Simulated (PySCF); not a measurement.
Gas-phase reaction: 2 HCN + 2 CH3SiH2 + 3 C4H10 (n-butane) → 2 H3SiN(CH3)2 + 3 C4H8 (1-butene)

Method: PySCF energies plus ideal-gas RRHO corrections (1 bar). S°(298 K) at PBE0/def2-TZVP differs from the NASA 1993 table for C4H10 (n-butane) (-9 J/mol/K), C4H8 (1-butene) (-15 J/mol/K); whether the harmonic model or the table's entry is off was not settled. † marks an energy on the PBE0/def2-TZVP geometry and frequencies; other levels use their own. MP2 freezes the core. 6-31G* has spherical d functions here. Open shells (unrestricted): CH3SiH2 (multiplicity 2); the rest are closed-shell singlets. B3LYP is the form with VWN-RPA correlation. CH3SiH2: computed as isolated molecules; such fragments, hydroxides, amides, oligomers or adducts are transient or little studied in the gas. MP2 isn't extrapolated to the basis-set limit; its ΔH°(298 K) is -137.6 kJ in def2-SVP and -181.0 kJ in def2-TZVPP. The harmonic model lacks anharmonicity and excited electronic states, which grow with temperature; levels with a mode under 35 cm⁻¹ are left out. Internal rotation in CH3SiH2, C4H10 (n-butane), H3SiN(CH3)2, C4H8 (1-butene) is treated as a harmonic vibration of one conformer, which makes the entropy rough.

| level | ΔE electronic, kJ | ΔH°(298 K), kJ | ΔS°(298 K), J/K | ΔG°(2000 K), kJ |
|---|---|---|---|---|
| B3LYP/def2-TZVP† | -207 | -193 | -306 | 403 |
| HF/6-31G* | -94 | -76 | -303 | 521 |
| HF/def2-TZVP† | -123 | -110 | -306 | 487 |
| M06-2X/def2-TZVP† | -240 | -226 | -306 | 370 |
| MP2/def2-SVP† | -151 | -138 | -306 | 459 |
| PBE/def2-SVP | -229 | -218 | -306 | 376 |
| PBE/def2-TZVP† | -212 | -199 | -306 | 398 |
| PBE0/def2-TZVP | -226 | -213 | -306 | 384 |
| ωB97M-V/def2-TZVP† | -243 | -230 | -306 | 367 |
ΔH° is lowest at ωB97M-V/def2-TZVP† and highest at HF/6-31G*. No reference value is set beside these.
